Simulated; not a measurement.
One change: `CC(CF)CF` becomes `CCCF`.

PBE0-D4/def2-TZVP geometries, multiplicity 1. Each molecule was computed in one conformer, which needn't be the lowest.

```tsv
property	`CC(CF)CF`
HOMO–LUMO gap (PBE/def2-TZVPP) / eV	7.83
size of the dipole moment (ωB97M-V/def2-TZVPP) / D	2.12
size of the dipole moment (B3LYP/def2-TZVPP) / D	2.13
size of the dipole moment (PBE/def2-TZVPP) / D	2.00
HOMO energy (ωB97M-V/def2-TZVPP) / eV	-11.55
HOMO energy (PBE/def2-TZVPP) / eV	-7.56
```

Q: What does the change do to each property? (An estimate is asked.)

A: The calculation gave: 
```
                                          property  `CCCF`  shift
               HOMO–LUMO gap (PBE/def2-TZVPP) / eV    8.13   0.30
size of the dipole moment (ωB97M-V/def2-TZVPP) / D    1.81  -0.31
  size of the dipole moment (B3LYP/def2-TZVPP) / D    1.81  -0.32
    size of the dipole moment (PBE/def2-TZVPP) / D    1.69  -0.31
             HOMO energy (ωB97M-V/def2-TZVPP) / eV  -11.65  -0.10
                 HOMO energy (PBE/def2-TZVPP) / eV   -7.60  -0.04
```

With PBE0 the HOMO falls by 0.09 eV and the LUMO rises by 0.22 eV, so the gap widens by about 0.31 eV. PBE moves the HOMO by -0.04 eV and ωB97M-V by -0.10 eV. The zero-point energy changes by -56.1 kJ/mol with -9 modes. Dipoles are sizes alone; their direction can turn.

Positive LUMOs are unbound, so they and the gaps depend on the basis.

B3LYP here is the variant with VWN-RPA as its local correlation; programs differ in this.

Wall times of runs on species here (11 to 14 atoms): PBE0-D4/def2-TZVPP single point (2 runs), 1.7 to 4.1 s each; B97M-V/def2-TZVPP single point (2 runs), 4 to 13 s each; PBE0-D4/def2-TZVP relaxation (2 runs), 10 to 30 s each; PBE0-D4/def2-TZVP vibrational analysis (2 runs), 71 s to 4.5 min each. They ran on 4 threads of Arm Neoverse V1 or Intel Xeon Platinum 8175M. The hosts were shared, so the times are rough. The program was a development build.
